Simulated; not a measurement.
Compounds of C with 4 ligands, in which F is traded for H. Quantity: electronic atomisation energy to ground-state atoms, in kcal/mol. Each molecule is optimised on its own at B3LYP-D3(BJ)/def2-TZVP. Correlated levels leave the core frozen unless marked. UHF or UKS for open shells. Spin-orbit coupling is left out. Non-relativistic. CBS marks a two-point X^-3 extrapolation of the correlation energy; Hartree-Fock from the larger set. The bracket is a focal-point correction in the basis named. The first level has limits of its own: it lacks core correlation, which all-electron functionals hold.

| n(H) | species (SMILES) | RI-MP2/CBS(aug-cc-pVTZ,aug-cc-pVQZ)+[CCSD(T)-MP2]/aug-cc-pVTZ | PBE/def2-TZVPD | wB97X-V/def2-TZVPD |
|---|---|---|---|---|
| 0 | FC(F)(F)F | 478.8 | 502.4 | 478.5 |
| 1 | FC(F)F | 459.8 | 478.1 | 459.1 |
| 2 | FCF | ? | ? | ? |
| 3 | CF (CH3F) | 423.1 | 428.8 | 421.8 |
| 4 | C (CH4) | 420.4 | 419.5 | 418.3 |

Fit a straight line through the known rows at each level by least squares, predict the withheld row (n(H) = 2), and compare with the run.


- The known rows have mean n(H) = 2 and Σ(n(H) - mean)² = 10.
- RI-MP2/CBS(aug-cc-pVTZ,aug-cc-pVQZ)+[CCSD(T)-MP2]/aug-cc-pVTZ: mean 445.525, Σ(n(H) - mean)(y - mean) = -153.500, slope -15.350 kcal/mol a step; the line gives 445.525 + (-15.350)×(2 - 2) = 445.5; the run gives 438.2, -7.3 from the line, whose largest residual on the known rows is 7.1.
- PBE/def2-TZVPD: mean 457.200, Σ(n(H) - mean)(y - mean) = -215.100, slope -21.510 kcal/mol a step; the line gives 457.200 + (-21.510)×(2 - 2) = 457.2; the run gives 450.4, -6.8 from the line, whose largest residual on the known rows is 6.9.
- wB97X-V/def2-TZVPD: mean 444.425, Σ(n(H) - mean)(y - mean) = -157.700, slope -15.770 kcal/mol a step; the line gives 444.425 + (-15.770)×(2 - 2) = 444.4; the run gives 437.3, -7.1 from the line, whose largest residual on the known rows is 6.9.
- PBE minus the first level along the series: +23.6, +18.3, +12.2, +5.7, -0.9 kcal/mol.
